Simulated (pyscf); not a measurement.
**Routes from ethane (H₃C–CH₃) + ZnH₂**

The steps listed break two or three bonds and form as many. Each was searched with GFN2-xTB (tblite) first. Optimised with ωB97X-D3(BJ)/def2-SVP in PySCF. Energies: ωB97M-D3(BJ)/def2-TZVP, eV, from the separated reactants, singlet surface; ΔG‡ with ideal gas, 1 atm, RRHO with modes under 100 cm⁻¹ raised to 100, one conformer, R ln 2 for chiral ones without a mode under 150 cm⁻¹.

| products | type | ΔE‡ | ΔE | ΔG‡ 298 K | ΔG‡ 900 K | ν‡ (cm⁻¹) |
|---|---|---|---|---|---|---|
| H₃C–CH₂–ZnH + H₂ | four-centre exchange (C–H, H–Zn broken, C–Zn, H–H formed) | 2.30 | +0.59 | 2.53 | 3.19 | 1576i |
| H₃C–CH₂–ZnH + H₂ | multi-bond step (C–H, C–H, H–Zn broken, C–H, C–Zn, H–H formed) | 4.18 | +0.59 | 4.33 | 5.04 | 1622i |

Plain bond fissions and candidates not yet searched are not listed, and one of them may be faster. Each barrier is that of the saddle found; lower ones may exist. Elements up to Kr have no core potential and no relativistic terms here.
